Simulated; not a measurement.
**1T (CdI2-type) TaS₂ (undistorted form, which takes a superstructure on cooling): properties by level of theory**

```tsv
level (code)	lattice parameter a (Å)	lattice parameter c (Å)	cohesive energy (eV/atom)
BLYP	3.471	not well defined	5.16
PBE	3.378	6.831	___
PBEsol-D3(BJ)	___	___	6.73
```

Q: Complete the blanks.

A: 
- PBE, cohesive energy (eV/atom): 5.79
- PBEsol-D3(BJ), lattice parameter a (Å): 3.275
- PBEsol-D3(BJ), lattice parameter c (Å): 5.590

Caveats: for a layered or molecular solid the relaxed cell lies over 5 % above the published volume, where the minimum can be shallow (BLYP, PBE); the cell comes from a level without a dispersion term, which matters for the spacing of layers, chains or molecules (BLYP, PBE). BLYP without dispersion hardly binds the layers, so it gives no well-defined c. The program's density-functional and Hartree–Fock values are scalar-relativistic unless marked +SOC, with PAW data made under PBE.

Free atoms are spin-polarised, in the lowest state found; at levels without +SOC their spin–orbit coupling is left out.

The computed numbers hold no vibrational or temperature effects.
